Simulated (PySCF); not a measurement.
**C2H3N (isocyanomethane) at 5 levels**

Wanted: a comparison of 5 runs (HF/STO-3G, HF/3-21G, B3LYP/6-31G*, CAM-B3LYP/def2-SVPD, wB97X/def2-SVPD) of C2H3N (isocyanomethane). 

Program for the calculation: PySCF 2.14.0.

2 further runs of the same task are left out: 1 that didn't finish, 1 set aside as unsound or not needed.

## Step 1: The structure to begin with

C2H3N: 6 atoms, total charge 0, spin state singlet. As SMILES, `[C-]#[N+]C`. The coordinates come from a PBE0-D4/def2-TZVP relaxation.

Bond lengths: C1–N2 1.164 Å, N2–C3 1.409 Å, C3–H4 1.091 Å, C3–H5 1.091 Å, C3–H6 1.091 Å. Angles: C1–N2–C3 180.0°, N2–C3–H4 109.9°, N2–C3–H5 109.9°, N2–C3–H6 109.9°, H4–C3–H5 109.1°, H4–C3–H6 109.1°, H5–C3–H6 109.1°.

## Step 2: The energy at HF/STO-3G (run 1)

run.py reads:

```python
from pyscf import gto

system = gto.M(
    atom='''
C    0.799440  -1.723200   0.884040
N    0.355210  -0.765800   0.392860
C   -0.182520   0.393390  -0.201820
H   -1.130780   0.156250  -0.686030
H    0.510850   0.783150  -0.948300
H   -0.352210   1.156210   0.559240
''',
    basis='sto-3g',
    charge=0,
    verbose=3,
    max_memory=1860,
)

mf = system.RHF()
mf.conv_tol = 1e-10
mf.kernel()
if not mf.converged:
    mf = mf.newton().run(mf.mo_coeff, mf.mo_occ)

energy = mf.e_tot
print('Final energy', energy)
```

Launch:

```
OMP_NUM_THREADS=1 python run.py
```

The program printed:

```text
converged SCF energy = -130.231777374441
Final energy -130.2317773744407
```

Run time: 0.62 s. Hardware: 1 thread of Arm Neoverse V2, shared host; peak memory 0.12 GiB.

## Step 3: The energy at HF/3-21G (run 2)

start.xyz reads:

```xyz
6
C2H3N
C      0.799440    -1.723200     0.884040
N      0.355210    -0.765800     0.392860
C     -0.182520     0.393390    -0.201820
H     -1.130780     0.156250    -0.686030
H      0.510850     0.783150    -0.948300
H     -0.352210     1.156210     0.559240
```

job.py reads:

```python
from pyscf import gto

molecule = gto.M(
    atom='start.xyz',
    max_memory=1860,
    verbose=3,
    basis='3-21g',
)

mf = molecule.RHF()
mf.conv_tol = 1e-10
mf.kernel()
if not mf.converged:
    mf = mf.newton().run(mf.mo_coeff, mf.mo_occ)

e_tot = mf.e_tot
print('Final energy', e_tot)
```

Launch:

```
OMP_NUM_THREADS=1 python job.py
```

The program printed:

```text
converged SCF energy = -131.158620298914
Final energy -131.15862029891417
```

It took 0.64 s on 1 thread of Arm Neoverse V2, shared host; peak memory 0.12 GiB.

## Step 4: A single-point energy at B3LYP/6-31G(d) (spherical functions) (run 3)

start.xyz is that of step 3.

job.py reads:

```python
from pyscf import gto, dft

system = gto.M(
    atom='start.xyz',
    basis='6-31g*',
    spin=0,
    verbose=4,
    max_memory=1860,
)

mf = dft.RKS(system, xc='b3lyp')
mf.conv_tol = 1e-10
mf.grids.level = 5
mf.kernel()
if not mf.converged:
    mf = mf.newton().run(mf.mo_coeff, mf.mo_occ)

e_tot = mf.e_tot
print('E(%s) = %.9f' % ('B3LYP', e_tot))
```

Launch:

```
OMP_NUM_THREADS=1 python job.py
```

The program printed:

```text
PySCF version 2.14.0

[... 72 lines left out ...]
converged SCF energy = -132.712684785635
E(B3LYP) = -132.712684786
```

Run time: 5.1 s. Hardware: 1 thread of Arm Neoverse V2, shared host; peak memory 0.27 GiB.

Run 4 isn't shown in full; the table further down has it.

## Step 5: The energy at wB97X/def2-SVPD (run 5)

run.py reads:

```python
from pyscf import gto, dft

mol = gto.M(
    atom=[
    ('C', (0.799440, -1.723200, 0.884040)),
    ('N', (0.355210, -0.765800, 0.392860)),
    ('C', (-0.182520, 0.393390, -0.201820)),
    ('H', (-1.130780, 0.156250, -0.686030)),
    ('H', (0.510850, 0.783150, -0.948300)),
    ('H', (-0.352210, 1.156210, 0.559240)),
],
    basis='def2-svpd',
    spin=0,
    max_memory=1860,
    verbose=4,
)

myscf = dft.RKS(mol)
myscf.xc = 'wb97x'
myscf.conv_tol = 1e-10
myscf.grids.level = 5
myscf.kernel()
if not myscf.converged:
    myscf = myscf.newton().run(myscf.mo_coeff, myscf.mo_occ)

e_final = myscf.e_tot
print('Final energy', e_final)
```

Launch:

```
OMP_NUM_THREADS=1 python run.py
```

The program printed:

```text
PySCF version 2.14.0

[... 73 lines left out ...]
converged SCF energy = -132.585388382625
Final energy -132.58538838262524
```

Wall time 12 s (1 thread of Arm Neoverse V2, shared host); peak memory 0.4 GiB.

## Step 6: The series

```
run                               level  integration grid  energy (Eh)  dipole moment (D)  HOMO energy (eV)  LUMO energy (eV)  wall time
  1                           HF/STO-3G                 –  -130.231777               2.87            -10.43             10.04     0.62 s
  2                            HF/3-21G                 –  -131.158620               3.49            -12.44              5.79     0.64 s
  3  B3LYP/6-31G* (spherical functions)                 5  -132.712685               3.64             -7.95              1.08      5.1 s
  4                 CAM-B3LYP/def2-SVPD                 5  -132.554124               3.89            -10.15              1.08       12 s
  5                     wB97X/def2-SVPD                 5  -132.585388               3.88            -11.26              2.39       12 s
```

## Step 7: Outcome

```
            quantity          value
 run 5: total energy  -132.58539 Eh
run 5: dipole moment         3.88 D
  run 5: HOMO energy      -11.26 eV
  run 5: LUMO energy        2.39 eV
run 5: HOMO–LUMO gap       13.65 eV
```

In words: The dipole moment (its size) runs from 2.87 D (HF/STO-3G) to 3.89 D (CAM-B3LYP/def2-SVPD). The two ends differ in method and basis. The HOMO–LUMO gap runs from 9.03 eV (B3LYP/6-31G*) to 20.47 eV (HF/STO-3G). Totals of different functionals can't be ranked against each other. In run 1 the basis is minimal, so the values are rough. All runs together took 31 s, the longest 12 s.
